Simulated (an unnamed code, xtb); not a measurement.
## Ligand exchange: MgHF + CH4S → MgH(SH) + CH3F

Gas-phase species: MgHF `[F][MgH]`, singlet; CH4S (methanethiol) `CS`, singlet; MgH(SH), singlet; CH3F (fluoromethane) `CF`, singlet. The partners trade F for SH: Mg–F and C–SH bonds give way to Mg–SH and C–F.

Shapes, held fixed at every level: PBE0-D4/def2-TZVP. Programs: unnamed code, xtb 6.7.1. The zero-point and thermal change to 298 K, harmonic and unscaled (PBE0-D4/def2-TZVP), is -0.1 kJ/mol.

```
                level                    kind  ΔH(298 K) (kJ/mol)  less CCSD(T)/def2-TZVPP core time (sum over the molecules)
             GFN1-xTB          semi-empirical                -8.9                    -93.2                                  –
          HF/def2-SVP            Hartree–Fock               +66.9                    -17.4                                  –
     SPW92/def2-TZVPP                     LDA               +81.9                     -2.4                              2.9 s
  BHLYP-D4/def2-TZVPP           global hybrid               +81.2                     -3.1                              5.3 s
   PBE0-D4/def2-TZVPP           global hybrid               +81.4                     -2.9                              5.1 s
r2SCAN0-D4/def2-TZVPP           global hybrid               +82.2                     -2.1                               10 s
   wB97X-V/def2-TZVPP  range-separated hybrid               +85.1                     +0.8                               15 s
    B2PLYP/def2-TZVPP           double hybrid               +87.9                     +3.6                              8.3 s
   CCSD(T)/def2-TZVPP   coupled cluster or CI               +84.3                      0.0                                  –
```

The highest level, CCSD(T)/def2-TZVPP, gives ΔH(298 K) = +84.3 kJ/mol; the levels span -8.9 to +87.9. They disagree on the sign: 8 of 9 are positive. GFN1-xTB strays far from the other rows. The column of differences is taken from that level and isn't an error. No measured value is set beside it here. Outer-core shells of Mg are correlated, in sets that cover them unevenly. Sets without diffuse functions underbind ionic bonds of s-block metals. Core time is wall time times threads, on shared x86 and Arm servers, and rough.

Cost, on various AMD EPYC and Intel Xeon processors (where recorded), for example: PBE0-D4/def2-TZVPP single point in the unnamed code (4 runs, 3 to 6 atoms), 0.35 to 0.7 s each on 2 to 4 threads; CCSD(T)/def2-TZVPP single point in the unnamed code (4 runs, 3 to 6 atoms), 1 to 2.3 s each on 2 to 4 threads; PBE0-D4/def2-TZVP vibrational analysis in the unnamed code (4 runs, 3 to 6 atoms), 5.5 to 12 s each on 2 to 4 threads. The times give a sense of scale, and aren't a controlled comparison. Some hosts were shared with other jobs. The unnamed code was a development build.
